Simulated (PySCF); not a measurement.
Complexes of chlorine monofluoride

Gas-phase complexes of chlorine monofluoride, each in one structure from a short search with a few starts, optimised by PBE0-D3(BJ)/def2-SVPD or PBE0-D3(BJ)/def2-TZVPD; other ways of binding may lie lower. Energies in kcal/mol, wB97M-D3(BJ)/def2-TZVPD, counterpoise-corrected (PySCF): interaction is complex less parts frozen as they stand in it, binding adds what it costs to deform them. Contacts are written partner···chlorine monofluoride; electrostatic, Pauli and orbital are terms of the uncorrected same energy, whose rest is dispersion or correlation.

2 other partners are left out, for which the search missed the form known or expected to bind best.

Frequency runs check only 4 of the 6 structures; these show no clear imaginary mode. 1 further partner within 0.25 kcal/mol of a listed one is not ranked.

Question: Order these partners of chlorine monofluoride by binding energy, strongest first: ethylene, formamide, carbon monoxide, carbon disulfide, methylamine, bromide.

Answer: bromide (-25.6), methylamine (-13.1), formamide (-7.6), ethylene (-3.8), carbon disulfide (-1.5), carbon monoxide (6.8).
```csv
partner,contact,distance (Å),binding,interaction,electrostatic,Pauli,orbital
bromide,Br···Cl,2.43,-25.6,-39.5,-62.4,97.5,-74.1
methylamine,N···Cl,2.16,-13.1,-18.5,-51.8,79.8,-45.1
formamide,O···Cl,2.27,-7.6,-9.8,-27.4,39.9,-21.0
ethylene,C···Cl,2.53,-3.8,-4.9,-23.9,42.3,-21.8
carbon disulfide,S···Cl,2.80,-1.5,-2.3,-8.6,17.6,-10.2
carbon monoxide,C···Cl,1.75,6.8,0.6,-112.1,262.0,-148.8
```

Time and hardware: 11 timed runs behind this (inputs of 3 to 9 atoms) needed 12 s to 9.6 min of wall time each (median 42 s), on one thread of various Arm Neoverse and Intel Xeon processors. The hosts were shared with other jobs, which can slow a run.
